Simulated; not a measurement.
Program: an electronic-structure code.

Input file:

```yaml
crystal:
  periodic: [false, false, false]
  atoms:
    - { symbol: "N", position_ang: [-1.283177, -0.080457, -0.751155] }
    - { symbol: C, position_ang: [-0.18978, -0.010694, -0.111252] }
    - { symbol: Si, position_ang: [1.294159, 0.080524, 0.757945] }
    - { symbol: H, position_ang: [-1.642328, 0.701855, -1.334189] }
    - { symbol: H, position_ang: [-1.890253, -0.924312, -0.733535] }
    - { symbol: H, position_ang: [1.206745, 0.610918, 2.14235] }
    - { symbol: H, position_ang: [2.504625, -0.377833, 0.029836] }
total_charge: 1
basis:
  gaussian: { orbitals: def2-SVP }
hamiltonian:
  xc: pbe
  dispersion: d4
neb:
  order_check: false
  images: 5
  f_tol: 0.03
  max_iterations: 6
  initial_path: idpp
  final_atoms:
    - { symbol: "N", position_ang: [-1.28371729, -0.08046845, -0.75141586] }
    - { symbol: C, position_ang: [-0.19018175, -0.01146533, -0.11170018] }
    - { symbol: Si, position_ang: [1.29424924, 0.08079014, 0.75765157] }
    - { symbol: H, position_ang: [-1.89286635, -0.92271387, -0.72887219] }
    - { symbol: H, position_ang: [-1.63902104, 0.70090081, -1.33807464] }
    - { symbol: H, position_ang: [1.20672609, 0.61421565, 2.14138433] }
    - { symbol: H, position_ang: [2.50480211, -0.38125795, 0.03102697] }
  relax_end_points: true
```

Command:

```bash
$ dft run input.yaml --threads 1 --pin off --max-ram 2048MiB --backend cpu --events-out ev --progress --plain --runs-dir out
```

Does this input run?

The input was rejected before any iteration.

```
Error: invalid value for `basis.gaussian`: such a run doesn't read neb.relax_end_points; remove what it names
```

The PBE-D4/def2-SVP path search behind this (7 atoms in its input) lasted 0.07 s of wall time on one thread of AMD EPYC (Zen 3). The host was shared with other jobs. The program was a development build.
